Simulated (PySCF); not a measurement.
Calculated properties of `C=CPC`

C3H7P.
Z-matrix (Å and degrees, PBE0-D3(BJ)/def2-TZVP geometry), rows numbered from 1:
```
C 
C   1  1.3283
P   2  1.8099  1  126.42
C   3  1.8463  2  100.61  1   116.31
H   1  1.0855  2  121.72  3    -5.29
H   1  1.0851  2  121.54  3   174.20
H   2  1.0893  1  118.86  3  -174.13
H   3  1.4200  2   96.87  1    16.42
H   4  1.0901  3  112.91  2   -52.33
H   4  1.0917  3  108.97  2  -174.40
H   4  1.0918  3  108.58  2    68.70
```

Some functional groups and rings: C=C double bond and phosphine.

**PBE0-D3(BJ)/def2-TZVP geometry optimisation, gas phase (PySCF)**

| Item | Value |
| --- | --- |
| Point group | C1 |
| Rotational constants A, B, C | 13.266, 3.441, 3.092 GHz |

From B97-2/pcSseg-2 ground state and GIAO shieldings, non-relativistic (PySCF):

| Quantity | Value |
| --- | --- |
| Dipole moment | 1.24 D |
| HOMO energy | -6.36 eV |
| LUMO energy | -0.37 eV |
| HOMO–LUMO gap | 5.99 eV |
| 13C chemical shifts (computed TMS as zero) by class | 148.7 (C2), 129.4 (C1), 9.5 (C4) ppm |
| 1H chemical shifts (computed TMS as zero) by class | 6.50 (H7), 5.93 (H5), 5.78 (H6), 4.17 (H8), 1.17 (H9/H10/H11) ppm |
| Isotropic shieldings of nuclei other than C and H, by class | 378 (P3) ppm |

Monoisotopic mass from the formula: 74.0285 u.

The rotational constants make it an asymmetric top with κ = (2B − A − C)/(A − C) = -0.93, nearer the prolate limit (−1). With B = h/(8π²I), that is 505.379 GHz u Å² over I, the principal moments of inertia are 38.1, 146.9 and 163.5 u Å² (most abundant isotopes). The dipole equals about 4.1 × 10⁻³⁰ C·m (1 D = 3.33564 × 10⁻³⁰ C·m). A dipole of 1.24 D is allowed in C1, and pure rotational transitions are dipole-allowed.

The structure is a single PBE0-D3(BJ)/def2-TZVP conformer in the gas phase; no vibrational or solvent corrections. NMR classes are plain means over equivalent atoms (diastereotopic ones count apart unless rotation or inversion swaps them), as if these changed places fast; in this geometry the members of some classes differ.

Wall time of the runs with 11 atoms in the input: B97-2/pcSseg-2 NMR shielding, 39 s; PBE0-D3(BJ)/def2-TZVP geometry optimisation, 1.7 min. They ran on one thread of Arm Neoverse N1. The times give a sense of scale, and aren't a controlled comparison. The hosts were shared, so the times are rough.
